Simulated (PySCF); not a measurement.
Choosing a molecule for a target property.

Species are written as SMILES; each is one conformer at its optimised geometry, gas phase, non-relativistic unless stated; the electronic structure was computed with PySCF and density fitting.

The conformers computed, where there is a choice (atom-mapped SMILES and torsion angles):
- `[CH3:1][O:2][CH2:3][c:4]1[cH:5][cH:6][o:7][cH:8]1`: C1–O2–C3–C4 -65°, O2–C3–C4–C5 -56°
- `[CH2:1]=[CH:2][C:3](=[O:4])[C:5](=[O:6])[CH2:7][CH3:8]`: C1–C2–C3–O4 2°, C2–C3–C5–O6 -6°, C3–C5–C7–C8 179°
- `[CH3:1][CH2:2][CH2:3][CH2:4][NH2+:5][CH3:6]`: C1–C2–C3–C4 -68°, C2–C3–C4–N5 76°, C3–C4–N5–C6 -173°
- `[CH3:1][O:2][C:3](=[O:4])[C@@H:5]1[CH:6]=[CH:7][CH2:8]1`: C1–O2–C3–O4 -1°, O2–C3–C5–C6 -96°

Question: Wanted: lowest singlet excitation below 4 eV (TDDFT CAM-B3LYP/def2-SVPD) and static isotropic polarisability below 50 au (CAM-B3LYP/def2-SVPD), at GFN2-xTB geometries. Which candidate meets both?
A. `C=S` (CH2S)
B. `CCCC[NH2+]C` ([C5H14N]+)
C. `C=CC(=O)C(=O)CC` (C6H8O2)
D. `C(c1ccoc1)OC` (C6H8O2)

Answer: A. Computed values:
```csv
species,lowest singlet excitation,static isotropic polarisability
C=S (CH2S),2.21 eV,33.6 au
C=CC(=O)C(=O)CC (C6H8O2),2.67 eV,77.5 au
C(c1ccoc1)OC (C6H8O2),6.27 eV,74.8 au
CCCC[NH2+]C ([C5H14N]+),8.66 eV,65.2 au
```

Question: Wanted: smallest rotational constant between 1.22 GHz and 1.4 GHz (GFN2-xTB) and electronic spatial extent ⟨r²⟩ about the centre of nuclear charge above 500 bohr² (CAM-B3LYP/def2-SVPD), at GFN2-xTB geometries. Which candidate meets both?
A. `COCc1ccoc1` (C6H8O2)
B. `COC(=O)[C@@H]1C=CC1` (C6H8O2)
C. `CCCC[NH2+]C` ([C5H14N]+)
D. `C=S` (CH2S)

Answer: A. Computed values:
```
                     species  smallest rotational constant  electronic spatial extent ⟨r²⟩ about the centre of nuclear charge
COC(=O)[C@@H]1C=CC1 (C6H8O2)                     1.197 GHz                                                         1034 bohr²
         COCc1ccoc1 (C6H8O2)                     1.252 GHz                                                         1010 bohr²
     CCCC[NH2+]C ([C5H14N]+)                     1.606 GHz                                                          811 bohr²
                  C=S (CH2S)                    16.849 GHz                                                          109 bohr²
```

Question: Wanted: HOMO–LUMO gap between 9 eV and 9.5 eV (CAM-B3LYP/def2-SVPD) and lowest triplet excitation (Tamm–Dancoff) above 2 eV (TDA CAM-B3LYP/def2-SVPD), at GFN2-xTB geometries. Which candidate meets both?
A. `Fc1csc(Cl)c1` (C4H2ClFS)
B. `C=CC(=O)C(=O)CC` (C6H8O2)
C. `C=S` (CH2S)
D. `COCc1ccoc1` (C6H8O2)
E. `CCCC[NH2+]C` ([C5H14N]+)
F. `COC(=O)[C@@H]1C=CC1` (C6H8O2)

Answer: D. Computed values:
```csv
species,HOMO–LUMO gap,lowest triplet excitation (Tamm–Dancoff)
C=S (CH2S),6.67 eV,1.67 eV
C=CC(=O)C(=O)CC (C6H8O2),6.95 eV,2.18 eV
Fc1csc(Cl)c1 (C4H2ClFS),8.27 eV,3.54 eV
COCc1ccoc1 (C6H8O2),9.24 eV,4.08 eV
COC(=O)[C@@H]1C=CC1 (C6H8O2),9.68 eV,4.29 eV
CCCC[NH2+]C ([C5H14N]+),11.37 eV,8.48 eV
```

Cost: 6 timed runs behind this (TDDFT CAM-B3LYP/def2-SVPD; inputs of 4 to 20 atoms) took 1.6 to 96 s of wall time each (median 46 s), on one thread of Intel Xeon Platinum 8259CL or Intel Xeon Platinum 8375C (where recorded). Some hosts were shared with other jobs.
